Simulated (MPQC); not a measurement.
**HF/3-21++G (Cartesian functions) run of B2H2O (SMILES B1BO1)**

What is the energy change on altering one bond length of B2H2O at HF/3-21++G (Cartesian functions)? 

The results are computed with MPQC 2.3.1.

12 further runs of the same task are left out: 5 that didn't finish, 7 set aside as unsound or not needed.

**1. The structure to begin with**

The species is B2H2O (5 atoms), meant as a singlet with charge 0. As SMILES, `B1BO1`. Geometry: relaxed at GFN2-xTB.

Bond lengths: B1–B2 1.534 Å, B1–O3 1.374 Å, B2–O3 1.375 Å, B1–H4 1.158 Å, B2–H5 1.158 Å. Angles: B1–B2–O3 56.1°, B2–B1–O3 56.1°, B1–O3–B2 67.8°, B1–B2–H5 176.0°, O3–B2–H5 127.9°, B2–B1–H4 175.9°, O3–B1–H4 128.0°.

**2. Energy and gradient at HF/3-21++G (Cartesian functions)**

input.in reads:

```
% emacs should use -*- KeyVal -*- mode
molecule<Molecule>: (
  symmetry = c1
  unit = angstrom
  { atoms geometry } = {
    B  [ -0.692620 -0.142080 -0.355400 ]
    B  [ 0.610460 0.475000 0.167750 ]
    O  [ 0.198480 -0.804800 0.453860 ]
    H  [ -1.691510 -0.536390 -0.788140 ]
    H  [ 1.575180 1.008270 0.521930 ]
  }
)
basis<GaussianBasisSet>: (
  name = "3-21++G"
  molecule = $:molecule
  puream = no
)
mpqc: (
  checkpoint = no
  savestate = no
  restart = no
  do_energy = yes
  do_gradient = yes
  optimize = no
  mole<CLHF>: (
    molecule = $:molecule
    basis = $:basis
    total_charge = 0
    memory = 1000000000
    print_evals = yes
    print_npa = yes
    maxiter = 80
    guess_wavefunction<CLHF>: (
      molecule = $:molecule
      total_charge = 0
      memory = 1000000000
      value_accuracy = 1e-3
      basis<GaussianBasisSet>: (
        name = "STO-3G"
        molecule = $:molecule
      )
    )
  )
)
```

Started as:

```sh
$ mpqc -o input.out input.in
```

The log of the run:

```text
MPQC: Massively Parallel Quantum Chemistry
[...]
      CLSCF::init: total charge = 0
[...]
      nbasis = 17
[...]
      iter     1 energy = -123.3466899172 delta = 4.07049e-01
[...]
  LUMO is    11   A =   0.040739
  total scf energy = -124.6978804884
[...]
Value of the MolecularEnergy: -124.6978804884
  Gradient of the MolecularEnergy:
      1    0.0461494327
      2    0.0037352309
      3    0.0259704713
      4   -0.0380858407
      5   -0.0357765071
      6   -0.0077960279
      7   -0.0099813183
      8    0.0398049753
      9   -0.0225451878
     10    0.0067820076
     11   -0.0011017035
     12    0.0045512811
[...]
      symmetry = c1
[...]
```

It took 1.4 s on 1 thread of Intel Xeon at 2.50GHz (Skylake/Cascade Lake), shared host; peak memory 0.2 GiB.

**3. The distorted shape**

job.in reads:

```
molecule<Molecule>: (
   symmetry = c1
   unit = angstrom
   { atoms geometry } = {
      B  [ -0.792535      -0.181521      -0.398685 ]
      B  [ 0.510545       0.435559       0.124465 ]
      O  [ 0.098565      -0.844241       0.410575 ]
      H  [ -1.691510      -0.536390      -0.788140 ]
      H  [ 1.475265       0.968829       0.478645 ]
   }
)
basis<GaussianBasisSet>: (
   name = "3-21++G"
   molecule = $:molecule
   puream = no
)
mpqc: (
   checkpoint = no
   savestate = no
   restart = no
   do_energy = yes
   do_gradient = yes
   optimize = no
   mole<CLHF>: (
      molecule = $:molecule
      basis = $:basis
      total_charge = 0
      memory = 1000000000
      print_evals = yes
      print_npa = yes
      maxiter = 80
      guess_wavefunction<CLHF>: (
         molecule = $:molecule
         total_charge = 0
         memory = 1000000000
         value_accuracy = 1e-3
         basis<GaussianBasisSet>: (
            name = "STO-3G"
            molecule = $:molecule
         )
      )
   )
)
```

Started as:

```sh
$ mpqc job.in > job.out
```

The log of the run:

```text
MPQC: Massively Parallel Quantum Chemistry
[...]
      CLSCF::init: total charge = 0
[...]
      nbasis = 17
[...]
      iter     1 energy = -123.3471661422 delta = 4.06602e-01
[...]
  LUMO is    11   A =   0.041540
  total scf energy = -124.6872049765
[...]
Value of the MolecularEnergy: -124.6872049765
  Gradient of the MolecularEnergy:
      1   -0.0327897609
      2   -0.0271674541
      3   -0.0083435975
      4   -0.0371587454
      5   -0.0348896493
      6   -0.0076076791
      7   -0.0112966483
      8    0.0394201597
      9   -0.0231717286
     10    0.0862874843
     11    0.0293244583
     12    0.0394002770
[...]
      symmetry = c1
[...]
```

Run time: 1.2 s. Hardware: 1 thread of Intel Xeon at 2.50GHz (Skylake/Cascade Lake), shared host; peak memory 0.2 GiB.

**4. Summary of results**

At HF/3-21++G (Cartesian functions):

| quantity | value |
| --- | --- |
| first shape: total energy | -124.69788 Eh |
| first shape: HOMO energy | -11.11 eV |
| first shape: LUMO energy | 1.11 eV |
| first shape: HOMO–LUMO gap | 12.21 eV |
| first shape: largest force on an atom | 2.730 eV/Å |
| distorted shape: total energy | -124.68720 Eh |
| distorted shape: HOMO energy | -11.07 eV |
| distorted shape: LUMO energy | 1.13 eV |
| distorted shape: HOMO–LUMO gap | 12.20 eV |
| distorted shape: largest force on an atom | 5.106 eV/Å |
| energy change with the B1–H4 bond shortened from 1.158 to 1.042 Å | 0.290 eV |

What this shows: With the B1–H4 bond shortened from 1.158 to 1.042 Å the energy rises by 0.29 eV (6.7 kcal/mol). The first shape isn't relaxed at this level, so the change isn't measured from a minimum. The largest force (first shape) is 2.73 eV/Å: the shape isn't a stationary point for this species at this level.
